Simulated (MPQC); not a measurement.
# AlHOF (SMILES [OH][Al][F]): a first try and a second

Wanted: a single-point energy of AlHOF, UB88 exchange only/STO-3G.

Program for the calculation: MPQC 2.3.1.

7 further runs of the same task are left out: 1 that didn't finish, 6 set aside as unsound or not needed.

### Step 1. The system as given

The species is AlHOF (4 atoms), meant as a doublet with charge 0. SMILES: `[OH][Al][F]`. Geometry: a GFN2-xTB relaxation, a rough one for these elements and not checked as a minimum.

Bond lengths: O1–Al2 1.654 Å, Al2–F3 1.689 Å, O1–H4 0.949 Å. Angles: O1–Al2–F3 169.8°, Al2–O1–H4 179.6°.

### Step 2. The input as first written

Contents of job.in:

```
% UKS/STO-3G
molecule: (bohr)
  O     -0.506270     0.699430    -0.520320
  Al     0.224220    -0.460130     0.405330
  F      1.206280    -1.600630     1.172170
  H     -0.924230     1.361330    -1.057170
checkpoint: no
symmetry: c1
optimize: no
basis: STO-3G
method: UKS (xc = HFB grid = ultrafine)
multiplicity: 2
memory: 1000000000
```

Launch:

```
mpqc job.in > job.out
```

Log:

```text
MPQC: Massively Parallel Quantum Chemistry
[...]
      USCF::init: total charge = 0
[...]
      iter     1 energy = -405.5810469779 delta = 5.74882e-01
[...]
  Integrated electron density error = -0.000402179893
  iter     1 energy = -406.3470104386 delta = 6.92642e-01
  Integrated electron density error = 0.000765142014
  iter     2 energy = -406.3705088537 delta = 5.11036e-02
[...]
  Integrated electron density error = 0.000005510010
  iter    48 energy = -406.3622711349 delta = 2.24513e-06
  Integrated electron density error = 0.000005510058
  iter    49 energy = -406.3622711404 delta = 5.63438e-06
  Integrated electron density error = 0.000005510066
  iter    50 energy = -406.3622711403 delta = 2.53118e-06
  Integrated electron density error = 0.000005510068
  iter    51 energy = -406.3622711257 delta = 1.55193e-06
[...]
  <S^2>      = 0.750938
  total scf energy = -406.3622711257
Value of the MolecularEnergy: -406.3622711257
[...]
        symmetry = c1
[...]
        nbasis = 20
[...]
      nalpha = 16
      nbeta = 15
[...]
```

It took 24 s on 1 thread of Intel Xeon at 2.50GHz (Skylake/Cascade Lake), shared host; peak memory 0.23 GiB.

### Step 3. What went wrong

The run finished; that doesn't make the result usable.

The cause is that numbers in ångström are read as bohr, which shrinks the molecule to 0.53 of its size. As the program read them, the closest atoms are 0.50 Å apart, against 0.95 Å in the sound input.

### Step 4. The mended input

Contents of run.in:

```
% UKS/STO-3G
basis: STO-3G
symmetry: c1
checkpoint: no
memory: 1000000000
charge: 0
molecule:
  O       -0.506270       0.699430      -0.520320
  Al       0.224220      -0.460130       0.405330
  F        1.206280      -1.600630       1.172170
  H       -0.924230       1.361330      -1.057170
method: UKS (xc = HFB grid = ultrafine)
optimize: no
multiplicity: 2
```

Launch:

```
mpqc run.in > run.out
```

Log:

```text
MPQC: Massively Parallel Quantum Chemistry
[...]
      USCF::init: total charge = 0
[...]
      iter     1 energy = -410.3407033331 delta = 5.06517e-01
[...]
  Integrated electron density error = -0.007178546991
  iter     1 energy = -411.1607678977 delta = 5.26002e-01
  Integrated electron density error = -0.006876605717
  iter     2 energy = -411.1866187487 delta = 2.80858e-02
[...]
  Integrated electron density error = -0.000002241600
  iter    39 energy = -411.3235587802 delta = 2.58289e-06
  Integrated electron density error = -0.000002241602
  iter    40 energy = -411.3235587868 delta = 1.97929e-06
  Integrated electron density error = -0.000002241616
  iter    41 energy = -411.3235580716 delta = 2.71158e-06
  Integrated electron density error = -0.000002241622
  iter    42 energy = -411.3235580756 delta = 1.40714e-06
[...]
  <S^2>      = 0.758105
  total scf energy = -411.3235580756
Value of the MolecularEnergy: -411.3235580756
[...]
        symmetry = c1
[...]
        nbasis = 20
[...]
      nalpha = 16
      nbeta = 15
[...]
```

It took 8.1 s on 1 thread of Intel Xeon at 2.50GHz (Skylake/Cascade Lake), shared host; peak memory 0.23 GiB.

### Step 5. Summary of results

At UB88 exchange only/STO-3G:

| quantity | value |
| --- | --- |
| total energy | -411.32356 Eh |
| ⟨S²⟩ | 0.758 |

The first attempt's energy was +135.003 eV off this one.
